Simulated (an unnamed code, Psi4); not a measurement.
Atomisation energy: 9 cases among radicals of organics with oxygen, in kcal/mol, species as SMILES. Set-up: no dispersion term unless named; frozen cores in correlated levels; 6-311+G** with 5d; no spin-orbit coupling; open shells spin-unrestricted; non-relativistic; atomisation electronic, to ground-state atoms. CBS marks a two-point X^-3 extrapolation of the correlation energy; Hartree-Fock from the larger set. The bracket is a focal-point correction in the basis named. Ab initio and DFT rows: single points at B3LYP-D3(BJ) geometries (unnamed code). A UHF reference is markedly spin-contaminated in at least one set, which strains HF and MP2.

Coupled cluster (unnamed code) is a level with limits of its own, used here on species with T1 under 0.025 (0.045 for open shells) and stable references: (a) RI-MP2/CBS(cc-pVTZ,cc-pVQZ)+[CCSD(T)-MP2]/cc-pVDZ; (b) RI-MP2/CBS(cc-pVTZ,cc-pVQZ)+[CCSD(T)-MP2]/cc-pVTZ; (c) CCSD(T)/CBS(cc-pVTZ,cc-pVQZ).

```csv
species,atoms,coupled cluster,difference of HF/3-21G (unnamed code),difference of HF/6-311+G** (unnamed code),difference of wB97X-D/6-311+G** (Psi4),difference of wB97X-V/def2-TZVPD (unnamed code),difference of B2PLYP-D3(BJ)/def2-TZVPD (unnamed code + dftd3)
[CH2]O (CH3O),5,408.7 (c),-151.9,-122.5,-2.3,0.4,-3.2
[CH]1OC1,6,538.9 (b),-217.4,-172.5,-2.9,3.5,-3.1
OC(=O)[CH2],7,696.1 (b),-273.7,-218.6,-4.2,1.4,-4.1
O[CH]C,8,708.2 (b),-230.0,-194.3,-3.9,0.4,-6.4
C[C](C)O,11,1008.5 (a),-308.8,-267.8,-6.4,-0.6,-10.3
C[CH]OC,11,994.8 (a),-303.7,-266.3,-7.1,0.2,-9.6
C(C)(C)[O],11,995.0 (a),-288.7,-255.7,-3.8,2.5,-9.0
C[C](C)CO,14,1293.4 (c),-382.5,-335.7,-5.0,2.0,-10.4
C([CH]O)(C)C,14,1296.2 (c),-382.1,-336.9,-5.2,2.2,-10.6
```

```csv
level,cases,mean signed difference,mean absolute difference,median absolute difference,largest absolute difference
HF/3-21G (unnamed code),9,-282.09,282.09,288.70,382.5
HF/6-311+G** (unnamed code),9,-241.14,241.14,255.70,336.9
wB97X-D/6-311+G** (Psi4),9,-4.53,4.53,4.20,7.1
wB97X-V/def2-TZVPD (unnamed code),9,1.33,1.47,1.40,3.5
B2PLYP-D3(BJ)/def2-TZVPD (unnamed code + dftd3),9,-7.41,7.41,9.00,10.6
```

HF/3-21G lies above in 0 of 9 cases and within 2 kcal/mol in 0; mean signed difference -282.09 kcal/mol, mean absolute 282.09 kcal/mol (253.46 over the 7 cases of up to 11 atoms, 382.30 over the larger). These figures hold for the species listed. A straight line through its differences against the number of atoms has a slope of -21.54 kcal/mol an atom.

How the rows were picked: cases drawn at random among the computed members of the class with clean coupled-cluster diagnostics. The batch they came from held 30 cases of this property in the class: 0 with a tabulated value, 24 with clean coupled cluster alone, 6 with neither, which enter no statistics. The levels are drawn from those run on every case listed, the commonest habits more often. No case is left out for the size of its miss. Left out are saddle points of the reference geometry, anions that the best level run finds unbound, excited spin states, species near biochemistry, 298 K rows of species without real B3LYP wavenumbers, cases with under five habitual levels, runs that failed or that the program found above a lower state of the same kind, table entries that another table contradicts, and a share of species set aside by lot.
